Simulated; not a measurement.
System: C5H11O, net charge 0, doublet state. It need not be the lowest isomer of its formula. SMILES: C[C@@H](CCC)[O]
Coordinates optimised at B3LYP-D3(BJ)/def2-TZVP:
```xyz
17

C     -2.6971    -0.6261    -0.3726
C     -1.4918     0.0463     0.2780
C     -0.2046    -0.1568    -0.5122
C      1.0406     0.4303     0.1735
C      2.2942     0.4112    -0.7071
O      1.2630    -0.0950     1.4159
H     -2.5471    -1.7053    -0.4539
H     -3.6058    -0.4603     0.2086
H     -2.8712    -0.2404    -1.3802
H     -1.3490    -0.3406     1.2892
H     -1.6833     1.1197     0.3828
H     -0.2972     0.2920    -1.5059
H     -0.0257    -1.2258    -0.6683
H      0.8130     1.4935     0.4159
H      3.1374     0.8494    -0.1742
H      2.1291     0.9673    -1.6312
H      2.5473    -0.6180    -0.9681
```
Charge 0, spin multiplicity 2.


Wanted: enthalpy of formation at 298 K (from the atomisation energy, B3LYP-D3(BJ)/def2-TZVP harmonic zero-point and thermal terms from the program, and the atoms' enthalpies of formation in the G2/97 table; no spin-orbit terms, and no core term in the frozen-core levels), in eV. Cores are frozen in the correlated levels unless marked. Open shells are spin-unrestricted. Spin-orbit coupling is left out. No relativistic terms. The coupled-cluster limit lacks core correlation, which all-electron functionals hold. CBS marks a two-point X^-3 extrapolation of the correlation energy; Hartree-Fock from the larger set. The bracket is a focal-point correction in the basis named.

| level | program | enthalpy of formation at 298 K (eV) |
|---|---|---|
| BLYP-D3(BJ)/def2-TZVPD | unnamed code + dftd3 | -0.71 |
| r2SCAN/def2-TZVPD | unnamed code | -1.10 |
| r2SCAN-D4/def2-TZVPD | unnamed code + dftd4 | -1.18 |
| B3LYP/def2-TZVPD | unnamed code | -0.49 |
| PBE0/STO-3G | unnamed code | -14.41 |
| r2SCANh-D4/def2-TZVPD | unnamed code + dftd4 | -0.88 |
| r2SCANh/def2-TZVPD | unnamed code | -0.80 |
| HSE06/def2-TZVPD | unnamed code | -1.23 |
| SCS-MP2/6-31G | unnamed code | 8.26 |
| RI-MP2/CBS(cc-pVTZ,cc-pVQZ)+[CCSD(T)-MP2]/cc-pVTZ | unnamed code | -0.86 |
